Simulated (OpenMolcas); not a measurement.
# BF (SMILES [B]F), step by step

Aim: the energy (UHF/STO-3G), then a single-point energy (CASSCF(4,4)/STO-3G), then a single-point energy (CASPT2(4,4)/STO-3G), then the energy (SC-NEVPT2(4,4)/STO-3G), then the energy (MRCI(4,4)/STO-3G) of BF. 

The calculation is run with OpenMolcas 26.06.

3 further runs of the same task are left out: 1 for a known fault of the program, 2 set aside as unsound or not needed.

### 1 The structure to begin with

BF: 2 atoms, total charge 0, spin state singlet. As SMILES, `[B]F`. The B1–F2 distance was set to 1.895 Å, away from the relaxed value.

Bond lengths: B1–F2 1.895 Å.

### 2 The energy at UHF/STO-3G (run 1)

step1.input reads:

```
&GATEWAY
  BasLib=$CurrDir
  Coord
  2
  bohr
  B      0.00000000     0.00000000    -1.21104988
  F      0.00000000     0.00000000     2.36922523
  Basis=STO-3G
  Group=NoSym

&SEWARD

&SCF
  UHF
  Scramble=0.25
  PrOrbitals=1 1
```

The basis set STO-3G is read from a file made from the Basis Set Exchange's data (not shown).

Command:

```console
$ export MOLCAS_MEM=1860
$ pymolcas step1.input > step1.log
```

The program printed (excerpt; [...] marks lines left out):

```text
--- Start Module: gateway ---
[...]
--- Stop Module: gateway /rc=_RC_ALL_IS_WELL_ ---
--- Start Module: seward ---
[...]
      Basis functions           10
--- Stop Module: seward /rc=_RC_ALL_IS_WELL_ ---
--- Start Module: scf ---
[...]
       Convergence after  43 Iterations
[...]
::    Total SCF energy                               -122.1764885531
[...]
      Total spin, S                                     0.4012603523
[...]
      Total electronic charge=   14.000000
      Total            charge=   -0.000000
[...]
      Dipole Moment (debye):
      Origin of the operator (angstrom)=    0.0000    0.0000    0.5586
                   X=  6.5024E-02               Y=  3.6133E-02               Z= -8.9410E-01           Total=  8.9719E-01
      Quadrupole Moment (debye*angstrom):
[...]
--- Stop Module: scf /rc=_RC_ALL_IS_WELL_ ---
[...]
```

It took 1.9 s on 1 thread of Arm Neoverse V2, shared host; peak memory 0.37 GiB.

### 3 The energy at CASSCF(4,4)/STO-3G (run 2)

step2.input reads:

```
&GATEWAY
BasLib = $CurrDir
Coord
2
bohr
B      0.00000000     0.00000000    -1.21104988
F      0.00000000     0.00000000     2.36922523
Basis = STO-3G
Group = NoSym
&SEWARD
&RASSCF
FileOrb = $CurrDir/step1.UnaOrb
Spin = 1
Nactel = 4 0 0
Inactive = 5
Ras2 = 4
OrbListing = Nothing
OrbAppear = Compact
```

The basis set STO-3G is read from a file made from the Basis Set Exchange's data (not shown).

Command:

```console
$ export MOLCAS_MEM=1860
$ pymolcas step2.input > step2.log
```

The program printed (excerpt; [...] marks lines left out):

```text
--- Start Module: gateway ---
[...]
--- Stop Module: gateway /rc=_RC_ALL_IS_WELL_ ---
--- Start Module: seward ---
[...]
      Basis functions           10
--- Stop Module: seward /rc=_RC_ALL_IS_WELL_ ---
--- Start Module: rasscf ---
[...]
      Number of active orbitals                  4
[...]
      Spin quantum number                      0.0
[...]
      Active orbitals                            4
[...]
      Number of CSFs                            20
[...]
      Number of root(s) required                 1
[...]
      Convergence after 12 iterations
[...]
      printout of CI-coefficients larger than  0.05 for root  1
      energy=    -122.246149
      conf/sym  1111     Coeff  Weight
             1  2200  -0.94304 0.88932
             6  2020   0.25913 0.06715
             9  ud20  -0.06244 0.00390
            11  ud02   0.09845 0.00969
            14  0202   0.15513 0.02406
            20  0022  -0.05151 0.00265
      Natural orbitals and occupation numbers for root  1
      sym 1:   1.929228   1.844092   0.151149   0.075531
      ************************************************************************************************************************
      *                                                    Final results                                                     *
[...]
::    RASSCF root number  1 Total energy:   -122.24614889
[...]
      Total electronic charge=   14.000000
      Total            charge=   -0.000000
[...]
      Dipole Moment (debye):
      Origin of the operator (angstrom)=    0.0000    0.0000    0.5586
                   X= -6.3656E-07               Y=  4.3792E-07               Z= -7.8514E-01           Total=  7.8514E-01
      Quadrupole Moment (debye*angstrom):
[...]
--- Stop Module: rasscf /rc=_RC_ALL_IS_WELL_ ---
[...]
```

Run time: 1.4 s. Hardware: 1 thread of Arm Neoverse V2, shared host; peak memory 0.37 GiB.

### 4 The energy at CASPT2(4,4)/STO-3G (run 3)

step3.input reads:

```
&GATEWAY
 BasLib
 $CurrDir
 Coord
 2
 bohr
 B      0.00000000     0.00000000    -1.21104988
 F      0.00000000     0.00000000     2.36922523
 Basis
 STO-3G
 Group
 NoSym

&SEWARD

&RASSCF
 FileOrb
 $CurrDir/step2.RasOrb
 Spin
 1
 Nactel
 4 0 0
 Inactive
 5
 Ras2
 4
 OrbListing
 Nothing
 OrbAppear
 Compact

&CASPT2
 Imaginary
 0.1
 Frozen
 2
```

The basis set STO-3G is read from a file made from the Basis Set Exchange's data (not shown).

Command:

```console
$ export MOLCAS_MEM=1860
$ pymolcas step3.input > step3.log
```

The program printed:

```text
--- Start Module: gateway ---

                                              &GATEWAY

                       available to each process: 1.9 GB of memory, 1 thread

 Basis Set     1 Label: B.STO-3G
 Basis set is read from library:.
 basistype.tbl is not found

 Basis Set     2 Label: F.STO-3G
 Basis set is read from library:.
 basistype.tbl is not found

++    Symmetry information:
      ---------------------

                    Character Table for C1

                             E
                    a        1  x, y, xy, Rz, z, xz, Ry, yz, Rx, I
--

++    Basis set information:
      ----------------------

      Basis set label: B.STO-3G.........

      Electronic valence basis set:
      ------------------
      Associated Effective Charge   5.000000 au
      Associated Actual Charge      5.000000 au
      Nuclear Model: Point charge

      Shell  nPrim  nBasis  Cartesian Spherical Contaminant
         s       6       2        X
         p       3       1        X

      Basis set label: F.STO-3G.........

      Electronic valence basis set:
      ------------------
      Associated Effective Charge   9.000000 au
      Associated Actual Charge      9.000000 au
      Nuclear Model: Point charge

      Shell  nPrim  nBasis  Cartesian Spherical Contaminant
         s       6       2        X
         p       3       1        X
--

++    Molecular structure info:
      -------------------------

                    ************************************************
                    **** Cartesian Coordinates / bohr, angstrom ****
                    ************************************************

     Center  Label                x              y              z                     x              y              z
        1      B1               0.000000       0.000000      -1.211050              0.000000       0.000000      -0.640860
        2      F2               0.000000       0.000000       2.369225              0.000000       0.000000       1.253740
--

            Nuclear Potential Energy             12.56886653 au

--- Stop Module: gateway /rc=_RC_ALL_IS_WELL_ ---

--- Start Module: seward ---

                                              &SEWARD

                       available to each process: 1.9 GB of memory, 1 thread

               SEWARD will generate:
                  Multipole Moment integrals up to order  2
                  Kinetic Energy integrals
                  Nuclear Attraction integrals (point charge)
                  One-Electron Hamiltonian integrals
                  Velocity integrals
                  Orbital angular momentum around (  0.0000   0.0000   1.0557 )
                  Velocity quadrupole around (  0.0000   0.0000   1.0557 )
                  Two-Electron Repulsion integrals

                   Integrals are discarded if absolute value <: 1.00E-14
                   Integral cutoff threshold is set to       <: 1.00E-16

            Nuclear Potential Energy             12.56886653 au

      Basis set specifications :
      Symmetry species         a
      Basis functions           10

--- Stop Module: seward /rc=_RC_ALL_IS_WELL_ ---

--- Start Module: rasscf ---

                                              &RASSCF

                       available to each process: 1.9 GB of memory, 1 thread

      Header of the ONEINT file:
      --------------------------

      OrdInt status: non-squared

      Cartesian coordinates in angstrom:
      -----------------------------------------------------
      No.  Label        X            Y            Z
      -----------------------------------------------------
       1   B1         0.00000000   0.00000000  -0.64086000
       2   F2         0.00000000   0.00000000   1.25374000
      -----------------------------------------------------
      Nuclear repulsion energy =   12.56886653

++    Wave function specifications:
      -----------------------------

      Number of closed shell electrons          10
      Number of electrons in active shells       4
      Max number of holes in RAS1 space          0
      Max nr of electrons in RAS3 space          0
      Number of inactive orbitals                5
      Number of active orbitals                  4
      Number of secondary orbitals               1
      Spin quantum number                      0.0
      State symmetry                             1
--

++    Orbital specifications:
      -----------------------

      Symmetry species                           1
                                                 a
      Frozen orbitals                            0
      Inactive orbitals                          5
      Active orbitals                            4
      RAS1 orbitals                              0
      RAS2 orbitals                              4
      RAS3 orbitals                              0
      Secondary orbitals                         1
      Deleted orbitals                           0
      Number of basis functions                 10
--

++    CI expansion specifications:
      ----------------------------

      Number of CSFs                            20
      Number of spin combinations               21
      Number of determinants                    36
      Number of root(s) required                 1
      Root chosen for geometry opt.              1
      CI root used                               1

      highest root included in the CI            1
      max. size of the explicit Hamiltonian     20
--

++    Optimization specifications:
      ----------------------------

      RASSCF algorithm: Conventional
      Maximum number of macro iterations       200
      Maximum number of SX iterations          100
      Threshold for RASSCF energy            1.000E-08
      Threshold for max MO rotation          1.000E-01
      Threshold for max BLB element          1.000E-04
      Level shift parameter                  5.000E-01
      Make Quasi-Newton update
--

      The MO-coefficients are taken from the file:
      step2.RasOrb
      Title: RASSCF average (pseudo-natural) orbitals

      Total molecular charge    0.00

      ************************************************************************************************************************
      *                                            Wave function control section                                             *
      ************************************************************************************************************************

                                         RASSCF iterations: Energy and convergence statistics
                                         ----------------------------------------------------

          iter iter root      energy       change     param      element    value   shift minimum  type update hh:mm:ss
 Nr of preliminary CI iterations:   1
        1   1    2    1  -122.24614889    0.00E+00   1.07E-06    3   8 1  7.52E-07   0.08   0.00    SX    NO    0:00:00
        2   1    2    1  -122.24614889   -1.93E-12  -3.71E-07    3   8 1  3.18E-07   0.08   0.00    SX    NO    0:00:00
        3   1    2    1  -122.24614889   -5.54E-13   3.37E-07    4   8 1  2.05E-07   0.08   0.00    SX    NO    0:00:00
        4   1    2    1  -122.24614889   -1.42E-13  -2.85E-07    4   8 1  1.60E-07   0.08   0.00    SX    NO    0:00:00
      Convergence after  4 iterations
        5   1    2    1  -122.24614889    1.56E-13  -2.85E-07    4   8 1  1.30E-07   0.08   0.00    SX    NO    0:00:00

      ************************************************************************************************************************
                                                      Wave function printout:
                       occupation of active orbitals, and spin coupling of open shells (u,d: Spin up or down)
      ************************************************************************************************************************

      Note: transformation to natural orbitals
      has been made, which may change the order of the CSFs.

      printout of CI-coefficients larger than  0.05 for root  1
      energy=    -122.246149
      conf/sym  1111     Coeff  Weight
             1  2200  -0.94304 0.88932
             6  2020   0.25913 0.06715
             9  ud20  -0.06244 0.00390
            11  ud02   0.09845 0.00969
            14  0202   0.15513 0.02406
            20  0022  -0.05151 0.00265

      Natural orbitals and occupation numbers for root  1
      sym 1:   1.929228   1.844092   0.151149   0.075531

      ************************************************************************************************************************
      *                                                    Final results                                                     *
      ************************************************************************************************************************

++    Final optimization conditions:
      ------------------------------

      Average CI energy                            -122.24614889
      RASSCF energy for state  1                   -122.24614889
      Super-CI energy                                -0.00000000
      RASSCF energy change                            0.00000000
      Max change in MO coefficients              -3.010E-07
      Max non-diagonal density matrix element    -2.852E-07
      Maximum BLB matrix element                  1.302E-07
      (orbital pair   4,   8 in symmetry   1)
      Norm of electronic gradient            1.613E-07
--

      Final state energy(ies):
      ------------------------

::    RASSCF root number  1 Total energy:   -122.24614889
      Von Neumann Entropy (Root   1) =  0.61819

      Mulliken population analysis for root number:  1
      -----------------------------------------------

++    Molecular charges:
      ------------------

      Mulliken charges per centre
      ---------------------------

                B1      F2
      Total    4.8411  9.1589

      N-E      0.1589 -0.1589

      Total electronic charge=   14.000000

      Total            charge=   -0.000000
--

      Expectation values of various properties for root number:  1
      -----------------------------------------------------------

++    Molecular properties:
      ---------------------

      Charge (e):
                      =   -0.0000
      Dipole Moment (debye):
      Origin of the operator (angstrom)=    0.0000    0.0000    0.5586
                   X= -4.4699E-07               Y=  3.0602E-07               Z= -7.8514E-01           Total=  7.8514E-01
      Quadrupole Moment (debye*angstrom):
      Origin of the operator (angstrom)=    0.0000    0.0000    0.5586
                  XX= -8.0633E+00              XY= -5.6069E-02              XZ=  2.3047E-06              YY= -7.9935E+00
                  YZ= -1.3168E-06              ZZ= -1.0579E+01
      In traceless form (debye*angstrom)
                  XX=  1.2230E+00              XY= -8.4103E-02              XZ=  3.4570E-06              YY=  1.3276E+00
                  YZ= -1.9752E-06              ZZ= -2.5507E+00
--

      Average orbitals are written to the RASORB file
      Natural orbitals for root   1 are written to the RASORB.1 file
      Spin density orbitals for root   1 are written to the SPDORB.1 file

--- Stop Module: rasscf /rc=_RC_ALL_IS_WELL_ ---

--- Start Module: caspt2 ---

                                              &CASPT2

                       available to each process: 1.9 GB of memory, 1 thread

 ###############################################################################
 ###    WARNING: User changed nr of frozen orbitals.                         ###
 ###############################################################################

++    Wave function specifications:
      -----------------------------

      Number of closed shell electrons           6
      Number of electrons in active shells       4
      Max number of holes in RAS1 space          0
      Max number of electrons in RAS3 space      0
      Number of inactive orbitals                3
      Number of active orbitals                  4
      Number of secondary orbitals               1
      Spin quantum number                      0.0
      State symmetry                             1
      Number of CSFs                            20
      Number of CASSCF root(s) available         1
      CASPT2 state passed to geometry opt.       1
      A file JOBMIX will be created
      This is a CASSCF or RASSCF reference function
--

++    Orbital specifications:
      -----------------------

      Symmetry species                           1
                                                 a
      Frozen orbitals                            2
      Inactive orbitals                          3
      Active orbitals                            4
      Secondary orbitals                         1
      Deleted orbitals                           0
      Number of basis functions                 10
--

++    CASPT2 specifications:
      ----------------------

      Type of calculation                        SS-CASPT2
      Fock operator                              state-specific
      IPEA shift                                 0.25
      Real shift                                 0.00
      Imaginary shift                            0.10
      The input orbitals will be transformed to quasi-canonical
--

--------------------------------------------------------------------------------
 Estimated memory requirements:
  POLY3 :                   250840
  RHS:                      252592
  SIGMA :                   250768
  PRPCTL:                        0
 Available workspace:    232490338

++ CASPT2 computation for group   1

********************************************************************************
 Multi-State initialization phase begins for group   1
--------------------------------------------------------------------------------
********************************************************************************
 Compute H0 matrices for state    1
--------------------------------------------------------------------------------
--------------------------------------------------------------------------------
 H0 matrices have been computed.

********************************************************************************
  CASPT2 EQUATION SOLUTION
--------------------------------------------------------------------------------
 Invalid disk address                    -8
 I/O error in DaFile_checkarg
 Unit =                    45

--- Stop Module: caspt2 /rc=-6 ---

.########################.
.# Non-zero return code #.
.########################.

    Timing: Wall=1.16 User=0.91 System=0.24
```

Wall time 1.4 s (1 thread of Arm Neoverse V2, shared host); peak memory 0.37 GiB.

The run ended with an error.

[end of part 1 of 2]
